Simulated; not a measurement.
in.yaml

```yaml
crystal:
  periodic: [false, false, false]
  atoms:
    - {symbol: As, position_ang: [0.000000, -0.028104, 0.000000]}
    - {symbol: H, position_ang: [0.000000, 1.044500, -1.085896]}
    - {symbol: H, position_ang: [0.000000, 1.044492, 1.085904]}
basis:
  gaussian: {orbitals: 6-31G, fitting: {mean_field: def2-universal-jkfit}}
total_charge: 1
magnetization: {spin_polarized: false, initial_magnetization: 2}
hamiltonian: {xc: hf}
output: {orbitals: {seedname: orbitals}}
```

```sh
$ dft run in.yaml --threads 1 --pin off --events-out ev --progress --plain --max-ram 2393MiB
```

The program prints:

```
302 factors; integrals over basis functions are off by at most 8.2e-2 eV
mean field evaluation 1: about -60806.7424 eV, gradient 7.2e0 eV
mean field evaluation 2: about -60807.0242 eV, gradient 2.1e0 eV
mean field evaluation 4: about -60807.0465 eV, gradient 1.5e-1 eV
mean field evaluation 8: about -60807.0467 eV, gradient 6.0e-6 eV
mean field -60807.04669344 eV, -2234.6177494874 hartree, gradient 6.0e-6 eV, S^2 2.000000; 0 other end points of the search recorded, 0 dependent functions left out
reference -60807.04669344 eV, -2234.6177494874 hartree; 18, 16 occupied and 15, 17 virtual orbitals, 302 factors
Total energy: -60807.04669344 eV, -2234.6177494874 hartree
```

Ran on 1 thread of Intel Xeon Platinum 8259CL, shared host: 0.21 s wall, 0.19 GiB peak host memory.
